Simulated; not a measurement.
Antifluorite Na2Se was calculated with PBE (plane waves, PAW).

Numerical settings: plane-wave cutoff 500 eV, 10×10×10 k mesh, Fermi–Dirac smearing 0.05 eV, scalar-relativistic PAW data made under PBE.

Cell (relaxed at this level):

Na2Se is taken in the cubic space group Fm-3m (No. 225), the anti-fluorite structure, Pearson symbol cF12. Lattice parameters: a = b = c = 6.8488 Å, α = β = γ = 90.00°. Na on 8c has 4 Se at 2.966 Å (tetrahedral). Se on 4a is coordinated by 8 Na at 2.966 Å (cubic). (Neighbours: up to the widest gap in distance over summed covalent radii, below 1.35, at either atom; cation-cation and far metal-metal contacts left out.)
(The calculation used a cell of 3 atoms; values per cell refer to that cell.)

Task: Predict the band gap.

Result: 
- band gap: 2.01 eV (on the SCF k mesh)

Spin–orbit coupling is not included.

The program is a first-principles code.
